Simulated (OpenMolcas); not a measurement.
**BNH2Cl (SMILES N[B]Cl): levels of theory compared**

Aim: a comparison of 6 runs (UHF/3-21G, UHF/def2-TZVP, UB3LYP/6-31G*, UB3LYP/def2-TZVP, UBHLYP/def2-TZVP, UM06-L/def2-TZVP) of BNH2Cl. 

The calculation is run with OpenMolcas 26.06.

### Step 1. The structure to begin with

BNH2Cl: 5 atoms, total charge 0, spin state doublet. As SMILES, `N[B]Cl`. The shape is that of a PBE0-D4/def2-TZVP optimisation. This is one conformer, not always the lowest.

Bond lengths: N1–B2 1.376 Å, B2–Cl3 1.746 Å, N1–H4 1.005 Å, N1–H5 1.010 Å. Angles: N1–B2–Cl3 124.3°, B2–N1–H4 122.3°, B2–N1–H5 123.4°, H4–N1–H5 114.3°.

### Step 2. Energy and forces at UHF/3-21G (run 1)

test.input

```
&GATEWAY
 BasLib
 $CurrDir
 Coord
 5
 angstrom
 N       -0.334000       0.412100      -0.256700
 B       -0.098400      -0.544600       0.704400
 Cl       1.343200      -1.526200       0.784600
 H       -1.176700       0.959900      -0.273100
 H        0.315800       0.625100      -1.000600
 Basis
 3-21G
 Group
 NoSym

&SEWARD

&SCF
 UHF
 Spin
 2
 Thresholds
 1e-10 1e-07 1e-07 1e-05
 PrOrbitals
 1 1

&ALASKA
```

The basis set 3-21G is read from a file made from the Basis Set Exchange's data (not shown).

The run is started by

```bash
$ export MOLCAS_MEM=1860
$ pymolcas test.input > test.log
```

Standard output:

```text
--- Start Module: gateway ---
[...]
--- Stop Module: gateway /rc=_RC_ALL_IS_WELL_ ---
[...]
      Basis functions           35
[...]
--- Start Module: scf ---
[...]
       Convergence after  15 Iterations
[...]
::    Total SCF energy                               -537.1771655016
[...]
      Total spin, S                                     0.5038075558
[...]
      Total electronic charge=   31.000000
      Total            charge=   -0.000000
[...]
      Dipole Moment (debye):
      Origin of the operator (angstrom)=    0.6507   -0.8387    0.4889
                   X= -1.7545E+00               Y=  2.6823E+00               Z= -1.8689E+00           Total=  3.7102E+00
      Quadrupole Moment (debye*angstrom):
[...]
--- Stop Module: scf /rc=_RC_ALL_IS_WELL_ ---
--- Start Module: alaska ---
[...]
 *              Molecular gradients               *
 **************************************************
  Irreducible representation: a
 ------------------------------------------------------------------------------------------
                              X                       Y                       Z
 ------------------------------------------------------------------------------------------
  N1                2.98007630607611E-04   -1.12946887732726E-02    1.32254044230438E-02
  B2                2.48132532570411E-02   -9.47749276351670E-03   -7.43751240770596E-03
  CL3              -2.56436994610674E-02    1.73926412879144E-02   -1.35448770773738E-03
  H4               -3.40516213656272E-03    2.81028834542818E-03   -7.88435569519713E-04
  H5                3.93760070997695E-03    5.69251903457912E-04   -3.64496873807152E-03
 ------------------------------------------------------------------------------------------
--- Stop Module: alaska /rc=_RC_ALL_IS_WELL_ ---
[...]
```

Wall time 2 s (1 thread of Arm Neoverse V2, shared host); peak memory 0.37 GiB.

### Step 3. Energy and gradient at UHF/def2-TZVP (run 2)

run.inp

```
>>> EXPORT MOLCAS_PRINT=2
&gateway
baslib = $CurrDir
coord
5
bohr
N     -0.63116853     0.77875614    -0.48509270
B     -0.18594905    -1.02914485     1.33112308
Cl     2.53828013    -2.88410001     1.48267912
H     -2.22364073     1.81394811    -0.51608420
H      0.59677551     1.18126780    -1.89085996
basis = def2-TZVP
group = NoSym
&seward
&scf
uhf
spin = 2
thresholds = 1e-10 1e-07 1e-07 1e-05
prorbitals = 1 2
&alaska
```

The basis set def2-TZVP is read from a file made from the Basis Set Exchange's data (not shown).

The run is started by

```bash
$ export MOLCAS_MEM=1860
$ pymolcas run.inp > run.log
```

Standard output:

```text
--- Start Module: gateway ---
[...]
--- Stop Module: gateway /rc=_RC_ALL_IS_WELL_ ---
[...]
      Basis functions          111
[...]
--- Start Module: scf ---
[...]
       Convergence after  17 Iterations
[...]
::    Total SCF energy                               -539.8730163826
[...]
      Total spin, S                                     0.5033065802
[...]
      Total electronic charge=   31.000000
      Total            charge=   -0.000000
[...]
      Dipole Moment (debye):
      Origin of the operator (angstrom)=    0.6507   -0.8387    0.4889
                   X= -9.5395E-01               Y=  1.9261E+00               Z= -1.5730E+00           Total=  2.6635E+00
      Quadrupole Moment (debye*angstrom):
[...]
--- Stop Module: scf /rc=_RC_ALL_IS_WELL_ ---
[...]
--- Start Module: alaska ---
[...]
 *              Molecular gradients               *
 **************************************************
  Irreducible representation: a
 ------------------------------------------------------------------------------------------
                              X                       Y                       Z
 ------------------------------------------------------------------------------------------
  N1                8.88847052434194E-04   -8.84708647955623E-03    9.86329352002091E-03
  B2                7.48647605341812E-03   -5.41627612781943E-03    8.09460194420630E-04
  CL3              -6.75427310516596E-03    4.29295818651632E-03   -2.02165973663959E-05
  H4               -1.06614438626269E-02    6.96027290641821E-03   -2.52657526336242E-04
  H5                9.04039386195210E-03    3.01013151444574E-03   -1.03998795907336E-02
 ------------------------------------------------------------------------------------------
--- Stop Module: alaska /rc=_RC_ALL_IS_WELL_ ---
[...]
```

Wall time 19 s (1 thread of Arm Neoverse V2, shared host); peak memory 0.66 GiB.

Runs 3 to 5 aren't shown in full; the table further down has their settings and results.

### Step 4. A single-point energy at UM06-L/def2-TZVP (run 6)

mol.inp

```
* BClH2N Kohn-Sham DFT

&GATEWAY
  BasLib
  $CurrDir
  BasisSet
  N.def2-TZVP....
  N1 -0.334000 0.412100 -0.256700 angstrom
  End of Basis
  BasisSet
  B.def2-TZVP....
  B2 -0.098400 -0.544600 0.704400 angstrom
  End of Basis
  BasisSet
  Cl.def2-TZVP....
  Cl3 1.343200 -1.526200 0.784600 angstrom
  End of Basis
  BasisSet
  H.def2-TZVP....
  H4 -1.176700 0.959900 -0.273100 angstrom
  H5 0.315800 0.625100 -1.000600 angstrom
  End of Basis

&SEWARD
  GridInput
  Grid=UltraFine
  End of Grid

&SCF
  UHF
  Spin
  2
  KSDFT
  M06L
  Thresholds
  1e-10 1e-07 1e-07 1e-05
  PrOrbitals
  1 1
```

The basis set def2-TZVP is read from a file made from the Basis Set Exchange's data (not shown).

The run is started by

```bash
$ export MOLCAS_MEM=1860
$ pymolcas mol.inp > mol.log
```

Standard output:

```text
--- Start Module: gateway ---
[...]
--- Stop Module: gateway /rc=_RC_ALL_IS_WELL_ ---
--- Start Module: seward ---
[...]
      Basis functions          111
--- Stop Module: seward /rc=_RC_ALL_IS_WELL_ ---
[...]
--- Start Module: scf ---
[...]
       Convergence after  16 Iterations
[...]
::    Total KS-DFT energy                            -541.0445308328
[...]
      Total spin, S                                     0.5027510875
[...]
      Total electronic charge=   31.000000
      Total            charge=   -0.000000
[...]
      Dipole Moment (debye):
      Origin of the operator (angstrom)=    0.6507   -0.8387    0.4889
                   X= -8.1360E-01               Y=  1.9109E+00               Z= -1.6608E+00           Total=  2.6593E+00
      Quadrupole Moment (debye*angstrom):
[...]
--- Stop Module: scf /rc=_RC_ALL_IS_WELL_ ---
[...]
```

Wall time 64 s (1 thread of Arm Neoverse V2, shared host); peak memory 0.65 GiB.

### Step 5. The series

| run | level | integration grid | task | energy (Eh) | dipole moment (D) | HOMO energy (eV) | LUMO energy (eV) | wall time |
| --- | --- | --- | --- | --- | --- | --- | --- | --- |
| 1 | UHF/3-21G | – | gradient | -537.177166 | 3.71 | -9.34 | 3.27 | 2 s |
| 2 | UHF/def2-TZVP | – | gradient | -539.873016 | 2.66 | -9.33 | 2.14 | 19 s |
| 3 | UB3LYP/6-31G* (spherical functions) | UltraFine | gradient | -541.006438 | 2.95 | -5.30 | -1.17 | 16 s |
| 4 | UB3LYP/def2-TZVP | UltraFine | gradient | -541.084484 | 2.63 | -5.60 | -1.83 | 49 s |
| 5 | UBHLYP/def2-TZVP | UltraFine | gradient | -541.020605 | 2.64 | -7.02 | -0.64 | 48 s |
| 6 | UM06-L/def2-TZVP | UltraFine | energy | -541.044531 | 2.66 | -4.70 | -1.89 | 64 s |

### Step 6. Summary of results

```
                                 quantity          value
                      run 6: total energy  -541.04453 Eh
                     run 6: dipole moment         2.66 D
run 6: HOMO energy (highest over α and β)       -4.70 eV
 run 6: LUMO energy (lowest over α and β)       -1.89 eV
                              run 6: ⟨S²⟩          0.756
```

What this shows: The dipole moment (its size) runs from 2.63 D (UB3LYP/def2-TZVP) to 3.71 D (UHF/3-21G). The two ends differ in method and basis. Totals of different functionals can't be ranked against each other. All runs together took 3.3 min, the longest 64 s.
